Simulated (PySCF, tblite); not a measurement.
# C₇H₁₁N₃, a complex of two parts: infrared bands, NMR shifts and interaction energy, part 2 of 4

tblite 0.8.0 and PySCF 2.14.0. Atoms count from 0, parts from 1. Earlier steps stand in the parts before.

## 5. Interaction energy: PBE0-D3(BJ)/def2-SVP

What the job is given:

```
{"job": {"kind": "inter", "xc": "PBE0", "basis": "def2-SVP", "disp": "d3bj", "pairs": false}, "charge": 0, "multiplicity": 1, "parts": [{"atoms": "0-5", "charge": 0, "multiplicity": 1}, {"atoms": "6-20", "charge": 0, "multiplicity": 1}]}
C     -0.742835     0.057163     0.070088
C      0.645848    -0.094051     0.374298
N      1.752893    -0.225601     0.635189
H     -1.020812    -0.624450    -0.732278
H     -1.333783    -0.181030     0.979024
H     -0.943209     1.082008    -0.236684
C     -0.365854    -2.494011     2.884605
N     -1.193895    -1.489847     3.488740
C     -1.215222    -1.223423     4.833791
C     -2.077079    -0.195882     5.009152
N     -2.550465     0.130673     3.762990
C     -3.487511     1.185233     3.505990
C     -2.018739    -0.663716     2.803462
H     -0.702422    -2.662656     1.863698
H     -0.431794    -3.427770     3.445827
H      0.677848    -2.169704     2.858919
H     -0.629979    -1.776801     5.539229
H     -2.387953     0.315523     5.896842
H     -3.066418     2.154649     3.785731
H     -4.410855     1.029984     4.069598
H     -3.714905     1.189514     2.441565
```

With the program's defaults for keys left out, this is: PBE0-D3(BJ)/def2-SVP interaction energy, counterpoise and uncorrected, gas phase.

What it wrote:

```text
part 1, own basis, geometry of the cluster
coarse grid: 5096 points
cycle   1  E = -132.4321989918  dE =  2.633e-01  |g| = 4.003e-01  |ddm| = 2.593e+00
cycle   2  E = -132.2982990253  dE =  1.339e-01  |g| = 8.743e-01  |ddm| = 1.033e+00
cycle   3  E = -132.4732568754  dE = -1.750e-01  |g| = 6.558e-02  |ddm| = 6.638e-01
cycle   4  E = -132.4743043101  dE = -1.047e-03  |g| = 2.081e-02  |ddm| = 8.199e-02
cycle   5  E = -132.4744073785  dE = -1.031e-04  |g| = 3.743e-03  |ddm| = 1.936e-02
cycle   6  E = -132.4744108516  dE = -3.473e-06  |g| = 6.168e-04  |ddm| = 4.271e-03
final grid: 49528 points
cycle   7  E = -132.4909295617  dE = -8.691e-06  |g| = 4.229e-03  |ddm| = 1.299e-02
cycle   8  E = -132.4909299182  dE = -3.565e-07  |g| = 4.124e-03  |ddm| = 7.163e-03
cycle   9  E = -132.4909341553  dE = -4.237e-06  |g| = 5.517e-04  |ddm| = 3.441e-03
cycle  10  E = -132.4909342191  dE = -6.388e-08  |g| = 1.724e-04  |ddm| = 4.971e-04
cycle  11  E = -132.4909342254  dE = -6.301e-09  |g| = 2.665e-05  |ddm| = 1.395e-04
cycle  12  E = -132.4909342256  dE = -1.846e-10  |g| = 2.973e-06  |ddm| = 2.964e-05
converged SCF energy = -132.4909342256

part 2, own basis, geometry of the cluster
coarse grid: 12520 points
cycle   1  E = -304.1525299732  dE =  1.207e+00  |g| = 3.135e-01  |ddm| = 4.136e+00
cycle   2  E = -304.1539985364  dE = -1.469e-03  |g| = 3.347e-01  |ddm| = 1.073e+00
cycle   3  E = -304.1808599034  dE = -2.686e-02  |g| = 6.105e-02  |ddm| = 5.282e-01
cycle   4  E = -304.1815709035  dE = -7.110e-04  |g| = 2.482e-02  |ddm| = 7.484e-02
cycle   5  E = -304.1817227338  dE = -1.518e-04  |g| = 2.591e-03  |ddm| = 3.021e-02
cycle   6  E = -304.1817240910  dE = -1.357e-06  |g| = 1.235e-03  |ddm| = 5.120e-03
final grid: 121000 points
cycle   7  E = -304.2187726919  dE = -3.129e-05  |g| = 6.631e-03  |ddm| = 2.332e-02
cycle   8  E = -304.2187719642  dE =  7.277e-07  |g| = 7.027e-03  |ddm| = 1.381e-02
cycle   9  E = -304.2187843398  dE = -1.238e-05  |g| = 1.226e-03  |ddm| = 7.404e-03
cycle  10  E = -304.2187846884  dE = -3.485e-07  |g| = 2.092e-04  |ddm| = 1.496e-03
cycle  11  E = -304.2187846948  dE = -6.432e-09  |g| = 1.347e-04  |ddm| = 2.806e-04
cycle  12  E = -304.2187846989  dE = -4.084e-09  |g| = 1.347e-05  |ddm| = 1.342e-04
cycle  13  E = -304.2187846989  dE = -4.661e-11  |g| = 4.717e-06  |ddm| = 2.395e-05
converged SCF energy = -304.2187846989

part 1, own basis, relaxed alone
coarse grid: 5096 points
cycle   1  E = -132.4329422089  dE =  2.678e-01  |g| = 4.014e-01  |ddm| = 2.596e+00
cycle   2  E = -132.3006037900  dE =  1.323e-01  |g| = 8.715e-01  |ddm| = 1.026e+00
cycle   3  E = -132.4739962002  dE = -1.734e-01  |g| = 6.555e-02  |ddm| = 6.590e-01
cycle   4  E = -132.4750382455  dE = -1.042e-03  |g| = 2.066e-02  |ddm| = 8.123e-02
cycle   5  E = -132.4751396068  dE = -1.014e-04  |g| = 3.744e-03  |ddm| = 1.921e-02
cycle   6  E = -132.4751430792  dE = -3.472e-06  |g| = 6.111e-04  |ddm| = 4.266e-03
final grid: 49528 points
cycle   7  E = -132.4910682719  dE = -9.502e-06  |g| = 4.380e-03  |ddm| = 1.436e-02
cycle   8  E = -132.4910687016  dE = -4.297e-07  |g| = 4.250e-03  |ddm| = 7.523e-03
cycle   9  E = -132.4910731717  dE = -4.470e-06  |g| = 6.899e-04  |ddm| = 3.588e-03
cycle  10  E = -132.4910732747  dE = -1.031e-07  |g| = 1.627e-04  |ddm| = 5.742e-04
cycle  11  E = -132.4910732804  dE = -5.650e-09  |g| = 2.693e-05  |ddm| = 1.439e-04
cycle  12  E = -132.4910732806  dE = -1.899e-10  |g| = 3.159e-06  |ddm| = 3.052e-05
converged SCF energy = -132.4910732806

part 2, own basis, relaxed alone
coarse grid: 12520 points
cycle   1  E = -304.1536219919  dE =  1.196e+00  |g| = 3.108e-01  |ddm| = 4.132e+00
cycle   2  E = -304.1553054245  dE = -1.683e-03  |g| = 3.306e-01  |ddm| = 1.052e+00
cycle   3  E = -304.1814794528  dE = -2.617e-02  |g| = 6.144e-02  |ddm| = 5.161e-01
cycle   4  E = -304.1821996332  dE = -7.202e-04  |g| = 2.491e-02  |ddm| = 7.529e-02
cycle   5  E = -304.1823525072  dE = -1.529e-04  |g| = 2.569e-03  |ddm| = 3.025e-02
cycle   6  E = -304.1823538529  dE = -1.346e-06  |g| = 1.218e-03  |ddm| = 5.101e-03
final grid: 121000 points
cycle   7  E = -304.2194134069  dE = -3.137e-05  |g| = 6.553e-03  |ddm| = 2.285e-02
cycle   8  E = -304.2194133510  dE =  5.589e-08  |g| = 6.740e-03  |ddm| = 1.361e-02
cycle   9  E = -304.2194249477  dE = -1.160e-05  |g| = 1.023e-03  |ddm| = 7.131e-03
cycle  10  E = -304.2194251932  dE = -2.454e-07  |g| = 1.540e-04  |ddm| = 1.373e-03
cycle  11  E = -304.2194251983  dE = -5.109e-09  |g| = 2.778e-05  |ddm| = 1.811e-04
cycle  12  E = -304.2194251984  dE = -1.161e-10  |g| = 1.727e-05  |ddm| = 4.189e-05
converged SCF energy = -304.2194251984

cluster
final grid: 170528 points
cycle   1  E = -436.7170860789  dE = -1.322e-02  |g| = 4.600e-02  |ddm| = 8.735e-01
cycle   2  E = -436.7162131027  dE =  8.730e-04  |g| = 8.163e-02  |ddm| = 1.418e-01
cycle   3  E = -436.7176585911  dE = -1.445e-03  |g| = 1.486e-02  |ddm| = 6.378e-02
cycle   4  E = -436.7177072669  dE = -4.868e-05  |g| = 3.677e-03  |ddm| = 1.756e-02
cycle   5  E = -436.7177102727  dE = -3.006e-06  |g| = 1.456e-03  |ddm| = 5.933e-03
cycle   6  E = -436.7177107615  dE = -4.888e-07  |g| = 4.765e-04  |ddm| = 2.530e-03
cycle   7  E = -436.7177108169  dE = -5.543e-08  |g| = 1.028e-04  |ddm| = 7.110e-04
cycle   8  E = -436.7177108189  dE = -1.954e-09  |g| = 5.110e-05  |ddm| = 1.387e-04
cycle   9  E = -436.7177108194  dE = -5.542e-10  |g| = 1.827e-05  |ddm| = 6.084e-05
converged SCF energy = -436.7177108194

part 1 in the basis of the cluster
final grid: 170528 points
cycle   1  E = -132.4915565886  dE = -6.256e-04  |g| = 2.679e-03  |ddm| = 2.044e-01
cycle   2  E = -132.4915610678  dE = -4.479e-06  |g| = 1.433e-03  |ddm| = 1.361e-02
cycle   3  E = -132.4915609846  dE =  8.325e-08  |g| = 1.660e-03  |ddm| = 2.553e-03
cycle   4  E = -132.4915615631  dE = -5.785e-07  |g| = 3.783e-04  |ddm| = 1.291e-03
cycle   5  E = -132.4915615982  dE = -3.509e-08  |g| = 1.383e-05  |ddm| = 3.745e-04
cycle   6  E = -132.4915615983  dE = -5.377e-11  |g| = 2.868e-06  |ddm| = 2.517e-05
converged SCF energy = -132.4915615983

part 2 in the basis of the cluster
final grid: 170528 points
cycle   1  E = -304.2203887303  dE = -1.598e-03  |g| = 7.625e-03  |ddm| = 3.964e-01
cycle   2  E = -304.2204140034  dE = -2.527e-05  |g| = 6.908e-03  |ddm| = 4.804e-02
cycle   3  E = -304.2204265163  dE = -1.251e-05  |g| = 2.415e-03  |ddm| = 1.486e-02
cycle   4  E = -304.2204281069  dE = -1.591e-06  |g| = 6.998e-04  |ddm| = 4.792e-03
cycle   5  E = -304.2204282411  dE = -1.343e-07  |g| = 9.338e-05  |ddm| = 1.001e-03
cycle   6  E = -304.2204282430  dE = -1.852e-09  |g| = 3.538e-05  |ddm| = 1.496e-04
cycle   7  E = -304.2204282432  dE = -2.399e-10  |g| = 1.327e-05  |ddm| = 3.958e-05
converged SCF energy = -304.2204282432

Interaction energy (kcal/mol)
  counterpoise       -5.824
  uncorrected        -7.247
  dispersion part    -2.234
  deformation         0.497
  binding            -5.327

Decomposition of the uncorrected value (kcal/mol)
  electrostatic     -12.855
  Pauli              16.527
  orbital            -8.685
  dispersion         -2.234

Charge of each part in the cluster: -0.038 0.038
```

Wall time 2.9 min (1 thread of Intel Xeon at 2.50GHz, shared host); peak memory 0.6 GiB.

Contacts at this geometry (a selection, picked against the atoms' radii; other short pairs can be missing):

```csv
atoms,distance (Å),kind (by distance and angle),angle (°)
H4···C12,2.01,inside the van der Waals sum,–
```

The decomposition goes in steps from the parts' own densities: electrostatics between them unchanged, then the rise on making their orbitals orthogonal (called Pauli here; it holds the exchange-correlation between the parts too, so it can be small or negative at long range), then orbital relaxation, then the dispersion term. Charges of the parts share the cluster's density out in proportion to the parts' own densities.

The SCF energies in the log hold no dispersion term; the tabulated energies do.

The parts:

```csv
part,SMILES,deformation (kcal/mol),HOMO alone (eV),charge in the cluster (e)
1,CC#N,0.09,-9.40,-0.038
2,CN1[C]N(C)C=C1,0.41,-5.68,0.038
```

## 6. Counterpoise and decomposition: CAM-B3LYP-D3(BJ)/def2-SVP

Same as in step 5 but for these lines:

```diff
@@ -1,2 +1,2 @@
-{"job": {"kind": "inter", "xc": "PBE0", "basis": "def2-SVP", "disp": "d3bj", "pairs": false}, "charge": 0, "multiplicity": 1, "parts": [{"atoms": "0-5", "charge": 0, "multiplicity": 1}, {"atoms": "6-20", "charge": 0, "multiplicity": 1}]}
+{"job": {"kind": "inter", "xc": "CAM-B3LYP", "basis": "def2-SVP", "disp": "d3bj"}, "charge": 0, "multiplicity": 1, "parts": [{"atoms": "0-5", "charge": 0, "multiplicity": 1}, {"atoms": "6-20", "charge": 0, "multiplicity": 1}]}
 C     -0.742835     0.057163     0.070088
```

Level: CAM-B3LYP-D3(BJ)/def2-SVP interaction energy, counterpoise and uncorrected, gas phase.

What it wrote:

```text
part 1, own basis, geometry of the cluster
coarse grid: 5096 points
cycle   1  E = -132.4995478695  dE =  3.028e-01  |g| = 4.594e-01  |ddm| = 2.580e+00
cycle   2  E = -132.4044024456  dE =  9.515e-02  |g| = 8.355e-01  |ddm| = 9.812e-01
cycle   3  E = -132.5557627370  dE = -1.514e-01  |g| = 3.609e-02  |ddm| = 5.742e-01
cycle   4  E = -132.5560384840  dE = -2.757e-04  |g| = 1.659e-02  |ddm| = 6.599e-02
cycle   5  E = -132.5561103277  dE = -7.184e-05  |g| = 2.389e-03  |ddm| = 1.953e-02
cycle   6  E = -132.5561117284  dE = -1.401e-06  |g| = 9.099e-04  |ddm| = 4.061e-03
final grid: 49528 points
cycle   7  E = -132.5796105067  dE = -1.068e-05  |g| = 2.523e-03  |ddm| = 1.232e-02
cycle   8  E = -132.5796104752  dE =  3.153e-08  |g| = 2.653e-03  |ddm| = 3.924e-03
cycle   9  E = -132.5796120057  dE = -1.531e-06  |g| = 7.537e-04  |ddm| = 2.100e-03
cycle  10  E = -132.5796121241  dE = -1.184e-07  |g| = 1.098e-04  |ddm| = 5.433e-04
cycle  11  E = -132.5796121264  dE = -2.356e-09  |g| = 1.485e-05  |ddm| = 1.003e-04
cycle  12  E = -132.5796121265  dE = -5.744e-11  |g| = 3.042e-06  |ddm| = 1.905e-05
converged SCF energy = -132.5796121265

part 2, own basis, geometry of the cluster
coarse grid: 12520 points
cycle   1  E = -304.3299179364  dE =  1.425e+00  |g| = 2.882e-01  |ddm| = 4.116e+00
cycle   2  E = -304.3446956100  dE = -1.478e-02  |g| = 2.290e-01  |ddm| = 8.505e-01
cycle   3  E = -304.3561593345  dE = -1.146e-02  |g| = 5.356e-02  |ddm| = 3.285e-01
cycle   4  E = -304.3568138703  dE = -6.545e-04  |g| = 1.598e-02  |ddm| = 6.727e-02
cycle   5  E = -304.3568768007  dE = -6.293e-05  |g| = 3.191e-03  |ddm| = 1.935e-02
cycle   6  E = -304.3568800926  dE = -3.292e-06  |g| = 1.277e-03  |ddm| = 6.427e-03
final grid: 121000 points
cycle   7  E = -304.4102901210  dE = -3.356e-05  |g| = 3.877e-03  |ddm| = 1.778e-02
cycle   8  E = -304.4102903836  dE = -2.626e-07  |g| = 4.122e-03  |ddm| = 7.176e-03
cycle   9  E = -304.4102939664  dE = -3.583e-06  |g| = 4.168e-04  |ddm| = 3.219e-03
cycle  10  E = -304.4102940120  dE = -4.558e-08  |g| = 1.879e-04  |ddm| = 5.277e-04
cycle  11  E = -304.4102940209  dE = -8.912e-09  |g| = 5.972e-05  |ddm| = 2.650e-04
cycle  12  E = -304.4102940218  dE = -8.728e-10  |g| = 2.277e-05  |ddm| = 6.730e-05
converged SCF energy = -304.4102940218

part 1, own basis, relaxed alone
coarse grid: 5096 points
cycle   1  E = -132.5006808083  dE =  3.078e-01  |g| = 4.592e-01  |ddm| = 2.583e+00
cycle   2  E = -132.4070721726  dE =  9.361e-02  |g| = 8.312e-01  |ddm| = 9.745e-01
cycle   3  E = -132.5566159514  dE = -1.495e-01  |g| = 3.562e-02  |ddm| = 5.695e-01
cycle   4  E = -132.5568839403  dE = -2.680e-04  |g| = 1.650e-02  |ddm| = 6.484e-02
cycle   5  E = -132.5569548159  dE = -7.088e-05  |g| = 2.360e-03  |ddm| = 1.937e-02
cycle   6  E = -132.5569561853  dE = -1.369e-06  |g| = 9.008e-04  |ddm| = 4.038e-03
final grid: 49528 points
cycle   7  E = -132.5798594744  dE = -1.134e-05  |g| = 2.636e-03  |ddm| = 1.358e-02
cycle   8  E = -132.5798595017  dE = -2.729e-08  |g| = 2.714e-03  |ddm| = 4.124e-03
cycle   9  E = -132.5798611057  dE = -1.604e-06  |g| = 7.786e-04  |ddm| = 2.165e-03
cycle  10  E = -132.5798612320  dE = -1.263e-07  |g| = 1.133e-04  |ddm| = 5.579e-04
cycle  11  E = -132.5798612345  dE = -2.497e-09  |g| = 1.697e-05  |ddm| = 1.055e-04
cycle  12  E = -132.5798612346  dE = -7.503e-11  |g| = 3.082e-06  |ddm| = 2.173e-05
converged SCF energy = -132.5798612346

part 2, own basis, relaxed alone
coarse grid: 12520 points
cycle   1  E = -304.3309537758  dE =  1.413e+00  |g| = 2.855e-01  |ddm| = 4.112e+00
cycle   2  E = -304.3456787115  dE = -1.472e-02  |g| = 2.252e-01  |ddm| = 8.375e-01
cycle   3  E = -304.3567454871  dE = -1.107e-02  |g| = 5.428e-02  |ddm| = 3.226e-01
cycle   4  E = -304.3574171042  dE = -6.716e-04  |g| = 1.599e-02  |ddm| = 6.784e-02
cycle   5  E = -304.3574801590  dE = -6.305e-05  |g| = 3.149e-03  |ddm| = 1.934e-02
cycle   6  E = -304.3574833951  dE = -3.236e-06  |g| = 1.259e-03  |ddm| = 6.368e-03
final grid: 121000 points
cycle   7  E = -304.4108671446  dE = -3.369e-05  |g| = 3.793e-03  |ddm| = 1.756e-02
cycle   8  E = -304.4108675113  dE = -3.666e-07  |g| = 3.976e-03  |ddm| = 7.054e-03
cycle   9  E = -304.4108708604  dE = -3.349e-06  |g| = 4.146e-04  |ddm| = 3.137e-03
cycle  10  E = -304.4108709059  dE = -4.559e-08  |g| = 1.839e-04  |ddm| = 5.157e-04
cycle  11  E = -304.4108709150  dE = -9.009e-09  |g| = 2.915e-05  |ddm| = 2.595e-04
cycle  12  E = -304.4108709154  dE = -4.017e-10  |g| = 1.865e-05  |ddm| = 6.351e-05
converged SCF energy = -304.4108709154

cluster
final grid: 170528 points
cycle   1  E = -436.9959024743  dE = -1.254e-02  |g| = 4.068e-02  |ddm| = 8.148e-01
cycle   2  E = -436.9962946672  dE = -3.922e-04  |g| = 4.496e-02  |ddm| = 1.850e-01
cycle   3  E = -436.9967137318  dE = -4.191e-04  |g| = 1.452e-02  |ddm| = 4.179e-02
cycle   4  E = -436.9967695462  dE = -5.581e-05  |g| = 4.169e-03  |ddm| = 3.457e-02
cycle   5  E = -436.9967745713  dE = -5.025e-06  |g| = 9.176e-04  |ddm| = 9.309e-03
cycle   6  E = -436.9967748414  dE = -2.701e-07  |g| = 3.923e-04  |ddm| = 2.085e-03
cycle   7  E = -436.9967748904  dE = -4.895e-08  |g| = 1.071e-04  |ddm| = 7.934e-04
cycle   8  E = -436.9967748966  dE = -6.268e-09  |g| = 4.815e-05  |ddm| = 2.754e-04
cycle   9  E = -436.9967748973  dE = -6.884e-10  |g| = 1.869e-05  |ddm| = 7.148e-05
converged SCF energy = -436.9967748973

part 1 in the basis of the cluster
final grid: 170528 points
cycle   1  E = -132.5803534511  dE = -7.432e-04  |g| = 4.830e-03  |ddm| = 2.150e-01
cycle   2  E = -132.5803718711  dE = -1.842e-05  |g| = 1.226e-03  |ddm| = 2.609e-02
cycle   3  E = -132.5803722245  dE = -3.535e-07  |g| = 1.612e-03  |ddm| = 4.720e-03
cycle   4  E = -132.5803727688  dE = -5.443e-07  |g| = 2.653e-04  |ddm| = 1.218e-03
cycle   5  E = -132.5803727861  dE = -1.731e-08  |g| = 2.908e-05  |ddm| = 2.929e-04
cycle   6  E = -132.5803727866  dE = -4.637e-10  |g| = 5.036e-06  |ddm| = 1.188e-04
converged SCF energy = -132.5803727866

part 2 in the basis of the cluster
final grid: 170528 points
cycle   1  E = -304.4122812496  dE = -1.984e-03  |g| = 1.070e-02  |ddm| = 4.551e-01
cycle   2  E = -304.4123892690  dE = -1.080e-04  |g| = 4.317e-03  |ddm| = 8.348e-02
cycle   3  E = -304.4123979997  dE = -8.731e-06  |g| = 3.737e-03  |ddm| = 2.148e-02
cycle   4  E = -304.4124023987  dE = -4.399e-06  |g| = 3.868e-04  |ddm| = 8.664e-03
cycle   5  E = -304.4124024551  dE = -5.642e-08  |g| = 1.394e-04  |ddm| = 8.316e-04
cycle   6  E = -304.4124024632  dE = -8.109e-09  |g| = 4.977e-05  |ddm| = 3.494e-04
cycle   7  E = -304.4124024638  dE = -6.003e-10  |g| = 1.652e-05  |ddm| = 7.365e-05
converged SCF energy = -304.4124024638

Interaction energy (kcal/mol)
  counterpoise       -4.757
  uncorrected        -6.557
  dispersion part    -2.248
  deformation         0.525
  binding            -4.232

Decomposition of the uncorrected value (kcal/mol)
  electrostatic     -12.863
  Pauli              16.969
  orbital            -8.415
  dispersion         -2.248

Charge of each part in the cluster: -0.035 0.035
```

It took 3.6 min on 1 thread of Intel Xeon at 2.50GHz, shared host; peak memory 0.65 GiB.

Counterpoise interaction energy: -4.76 kcal/mol.

(Part 2 of 4 ends here.)
